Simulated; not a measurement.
input.yaml

```yaml
crystal:
  periodic: [false, false, false]
  atoms:
    - { symbol: B, position_ang: [0.0, 0.0, 0.0] }
    - { symbol: H, position_ang: [0.0, 0.0, 1.54] }
    - { symbol: H, position_ang: [1.0305, 0.0, -0.595] }
    - { symbol: H, position_ang: [-1.0305, 0.0, -0.595] }
    - { symbol: O, position_ang: [0.0715, -1.6212, 0.5392] }
    - { symbol: Si, position_ang: [-0.6985, -2.9178, -0.2012] }
    - { symbol: H, position_ang: [0.2063, -4.0629, -0.2427] }
    - { symbol: H, position_ang: [-1.8953, -3.2713, 0.5566] }
    - { symbol: H, position_ang: [-1.0766, -2.5477, -1.562] }
    - { symbol: H, position_ang: [0.0379, -0.8605, 1.537] }
basis:
  gaussian: { orbitals: "6-31G*" }
hamiltonian:
  xc: pbe0
relax:
  f_tol: 0.15
  max_steps: 25
  restrain:
    - { distance: [0, 4], at: 2.61, k: 30.0 }
    - { distance: [9, 1], at: 1.86, k: 30.0 }
    - { distance: [0, 1], at: 1.19, k: 30.0 }
    - { distance: [9, 4], at: 1.01, k: 30.0 }
```

Run as:

```bash
$ dft run input.yaml --threads 1 --pin off --max-ram 2048MiB --backend cpu --events-out ev --progress --plain --runs-dir out
```

Hardware: 1 thread of Intel(R) Xeon(R) Platinum 8488C (Sapphire Rapids) (shared host).

Roughly how long does this run take, and how much memory?

20 s, with a peak of 0.15 GiB, for 9 ionic steps.
